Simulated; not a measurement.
Input for the program: U-r2SCAN/def2-TZVPP on CH3O (SMILES C[O]), 2S+1 = 2.

Input:
```yaml
crystal:
  periodic: [false, false, false]
  atoms:
    - {symbol: C, position_ang: [-0.56451024, 0.03282247, 0.06657822]}
    - {symbol: O, position_ang: [0.78029107, -0.07275085, -0.08292565]}
    - {symbol: H, position_ang: [-0.90081985, -0.05803661, 1.11049640]}
    - {symbol: H, position_ang: [-0.81343977, 1.06805246, -0.24335779]}
    - {symbol: H, position_ang: [-1.13602589, -0.62759646, -0.60300480]}
basis:
  gaussian:
    orbitals: def2-TZVPP
hamiltonian:
  xc: {name: r2SCAN}
magnetization: {spin_polarized: true, initial_magnetization: 1}
accuracy: high
phonons: {}
```

Question: Give the final energy of this run.

Answer: -115.0376 hartree.

Question: How many basis functions does it have, and what does it roughly cost on one machine?

Answer: 104 functions; roughly 2.3 core-minutes.
